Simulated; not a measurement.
Ideal-gas functions of C₂H₄FNO, SMILES `O/C=N/CF` at 600 K and 1 bar, from a frequency run at PBE0-D4/def2-TZVP.

Molar mass 77.06 g/mol, point group Cs (symmetry number 1), electronic degeneracy 1, moments of inertia 29.202, 176.928, 202.912 u Å². Harmonic wavenumbers (cm⁻¹, unscaled): 178, 218, 273, 468, 637, 701, 1013, 1014, 1055, 1109, 1226, 1278, 1352, 1402, 1414, 1500, 1794, 3052, 3095, 3170, 3781.

Use S(trans) = R[1.5 ln M + 2.5 ln T − 1.1517]; rotational temperatures θ = 24.2544 K / I; S(rot) = R[ln(√π/σ · √(T³/θAθBθC)) + 1.5]; for each mode x = 1.438777 ν̃/T, S = R[x/(eˣ − 1) − ln(1 − e⁻ˣ)] and H = RT x/(eˣ − 1); 1 cm⁻¹ = 0.0119627 kJ/mol; R = 8.31446 J/(mol·K).

Q: By hand: the entropy, in J/(mol·K).

A: Translation 177.6. Rotation: θ = 0.8306, 0.1371, 0.1195 K, giving 114.9. Vibration, mode by mode: 15.46, 13.80, 11.98, 7.78, 5.56, 4.91, 2.72, 2.71, 2.51, 2.27, 1.82, 1.64, 1.43, 1.30, 1.27, 1.07, 0.60, 0.05, 0.04, 0.04, 0.01, in all 79.0. Electronic 0.0. Sum 371.5 J/(mol·K).

Q: By hand: H − E and G − E in kJ/mol, counted from the electronic energy.

A: Zero-point energy ½ × 29730 × 0.0119627 = 177.8; thermal vibration 26.8; translation, rotation and pV give 4 RT = 20.0. H − E = 224.6 kJ/mol, and G − E = 224.6 − 600 × 371.5/1000 = 1.7 kJ/mol.

Vibration gives 21 % of the entropy. The sum counts one conformer and one mirror image; others add a mixing term.

Wall-clock times of runs on this molecule (9 atoms): PBE0-D4/def2-TZVP relaxation, 29 s; PBE0-D4/def2-TZVP vibrational analysis, 2.2 min. They ran on 2 threads of Arm Neoverse V1. The hosts were shared, so the times are rough. The program was a development build.
